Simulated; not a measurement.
Calculated with an electronic-structure code (gas phase, PBE0-D4/def2-TZVP geometries, no zero-point term in ΔE). CCSD(T)/CBS adds triple-zeta CCSD(T) − MP2 to the extrapolated MP2 energy (def2 sets, frozen cores). DFT in def2-TZVPP. B3LYP here is the variant with VWN-RPA as its local correlation; programs differ in this. One conformer a species, not always the lowest.

`CC(C)S` → `CCCS`  (isomerisation)

`CC(C)S`:

Cartesian coordinates in Å:
```
C -0.773 -0.298 1.041
C -0.359 0.283 -0.299
C 1.116 0.638 -0.342
S -0.838 -0.799 -1.685
H -1.839 -0.526 1.062
H -0.225 -1.222 1.245
H -0.551 0.407 1.848
H -0.949 1.184 -0.495
H 1.360 1.354 0.449
H 1.731 -0.253 -0.187
H 1.391 1.074 -1.303
H -0.065 -1.841 -1.335
```

`CCCS`:

```xyz
12

C     0.952   -0.889    0.362
C    -0.209   -0.014    0.797
C    -0.648    0.994   -0.252
S    -1.364    0.282   -1.759
H     1.816   -0.283    0.070
H     0.677   -1.518   -0.487
H     1.269   -1.550    1.171
H     0.071    0.546    1.697
H    -1.065   -0.639    1.069
H    -1.445    1.629    0.142
H     0.176    1.655   -0.533
H    -0.230   -0.212   -2.278
```

| level | ΔE (kJ/mol) | difference from CCSD(T)/CBS |
| --- | --- | --- |
| PBE-D4 | 5.7 | -1.7 |
| r2SCAN-D4 | 6.8 | -0.6 |
| PBE0-D4 | 5.5 | -1.9 |
| B3LYP-D4 | 5.6 | -1.8 |
| ωB97M-V | 6.4 | -1.0 |
| PBE | 5.0 | -2.4 |
| r2SCAN | 6.7 | -0.7 |
| PBE0 | 4.9 | -2.5 |
| B3LYP | 4.4 | -3.0 |
| MP2/def2-TZVPP | 8.7 | 1.3 |
| CCSD/def2-TZVPP | 6.3 | -1.1 |
| MP2/def2-QZVPP | 8.8 | 1.4 |
| SCS-MP2/def2-QZVPP | 7.7 | 0.3 |
| HF/CBS(def2) | 3.9 | -3.5 |
| MP2/CBS(def2) | 9.0 | 1.6 |
| CCSD/CBS(def2) | 6.6 | -0.8 |
| CCSD(T)/CBS | 7.4 | 0 |

Largest T1 diagnostic among the species: 0.009.

In def2-TZVPP, CCSD(T) changes the Hartree–Fock value by +3.1 kJ/mol (the triples alone add +0.8 kJ/mol) and MP2 changes it by +4.7 kJ/mol.

CCSD(T)/CBS has its own doubt, a few kJ/mol and more with outer-core shells, so smaller differences from it don't rank the levels.

Wall-clock times of runs on species here (12 atoms): PBE-D4/def2-TZVPP single point (2 runs), 1.6 to 2 s each; r2SCAN-D4/def2-TZVPP single point (2 runs), 2.6 to 3.3 s each; B97M-V/def2-TZVPP single point, 4.6 s; wB97M-V/def2-TZVPP single point (2 runs), 6 to 6.5 s each; MP2/def2-QZVPP single point (2 runs), 14 to 25 s each; PBE0-D4/def2-TZVP vibrational analysis, 93 s. They ran on 4 threads of Intel Xeon Platinum 8488C (where recorded). Some hosts were shared, and the program was a development build.
